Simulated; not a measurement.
Input file:

```yaml
crystal:
  periodic: [false, false, false]
  atoms:
    - {symbol: N, position_ang: [0.130433, -0.658081, 1.692225]}
    - {symbol: Ge, position_ang: [-0.034441, 0.325213, -0.059393]}
    - {symbol: O, position_ang: [0.042180, -0.900406, -1.211806]}
basis:
  gaussian: {orbitals: cc-pVDZ}
magnetization: {spin_polarized: false, initial_magnetization: 3}
correlation: {method: fic_mrcisd_q, electrons: outside_noble_gas, active_space: {window: {electrons: 5, orbitals: 5}, states: [{multiplicity: 4, weights: [1, 1]}], root: 2}}
```

```sh
$ dft run in.yaml --threads 1 --pin off --events-out ev --progress --plain --max-ram 2393MiB
```

(1) What does the program do with this input?

Answers

(1) Refused. The input was made wrong on purpose (root beyond the states), so the run isn't a sound calculation of what was asked.
```
Error: the active space averages no state 2, counted from zero
```

Run time: the calculation behind this (3 atoms in its input) lasted 0.03 s of wall time on one thread of Arm Neoverse V1. The host was shared, so the time is rough. The program was a development build.
